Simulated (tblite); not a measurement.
C3H6F2N (doublet state).
Bonds: C1–N2, N2–C3, N2–C4, C4–F5, C4–F6. Hydrogens: H7, H8, H9 on C1; H10, H11, H12 on C3.

Computed with GFN2-xTB (tblite), gas phase: L-BFGS steps from a force-field or distance-geometry start until the largest atomic force falls under 0.01 eV/Å.

Step 0: E = -592.8373 eV
```
atom  x, y, z in Å  |  force x, y, z in eV/Å
C1     -0.9372   -0.9217   -0.2623   -0.719  -0.115  -0.087
N2     -0.0479   -0.0591    0.4903   -0.277   2.346  -0.400
C3      1.3399   -0.1837    0.0285   -0.067   0.037   0.054
C4     -0.4917    1.3441    0.4395    0.734  -2.756  -0.114
F5     -1.8036    1.6255    0.3255    0.572   0.224   0.203
F6      0.3931    2.3407    0.5924   -0.515  -0.068   0.082
H7     -0.9894   -0.6367   -1.3249    0.023  -0.080   0.113
H8     -0.6220   -1.9613   -0.1935    0.256   0.104   0.087
H9     -1.9572   -0.8830    0.1490    0.328   0.183  -0.051
H10     1.4375    0.1482   -1.0107    0.070   0.001  -0.024
H11     1.6706   -1.2207    0.0903   -0.265   0.010   0.078
H12     2.0091    0.4070    0.6499   -0.140   0.114   0.057
```

Task: Estimate the geometry and energy of step 1. (The exact step hangs on the optimiser's Hessian estimate; all steps are aligned on step 0, rigid shifts and turns removed.)

Result: E = -592.9677 eV, largest force 0.808 eV/Å
```
atom  x, y, z in Å  |  force x, y, z in eV/Å
C1     -0.9475   -0.9233   -0.2635   -0.059   0.139   0.013
N2     -0.0519   -0.0256    0.4846    0.040  -0.056  -0.544
C3      1.3389   -0.1831    0.0292   -0.062   0.191  -0.002
C4     -0.4812    1.3047    0.4378    0.131  -0.223  -0.060
F5     -1.7954    1.6287    0.3284    0.772   0.006   0.176
F6      0.3857    2.3397    0.5936   -0.663  -0.462   0.001
H7     -0.9890   -0.6379   -1.3233   -0.030  -0.077   0.056
H8     -0.6184   -1.9598   -0.1923    0.236   0.190   0.129
H9     -1.9525   -0.8804    0.1483   -0.022   0.175   0.067
H10     1.4385    0.1482   -1.0110    0.096  -0.008   0.002
H11     1.6668   -1.2206    0.0914   -0.333   0.019   0.115
H12     2.0071    0.4087    0.6507   -0.105   0.107   0.046
```

The energy changes by -0.1304 eV. The first-order estimate −F·Δx gives -0.2215 eV and the mean of the old and new forces, exact on a quadratic surface, -0.1246 eV. The step makes an angle of 0° with the force vector and moves no atom by more than 0.041 Å.

What follows is the cost of the whole relaxation. Hardware: AMD EPYC, one thread, shared host. Cost: 0.36 s of wall time.
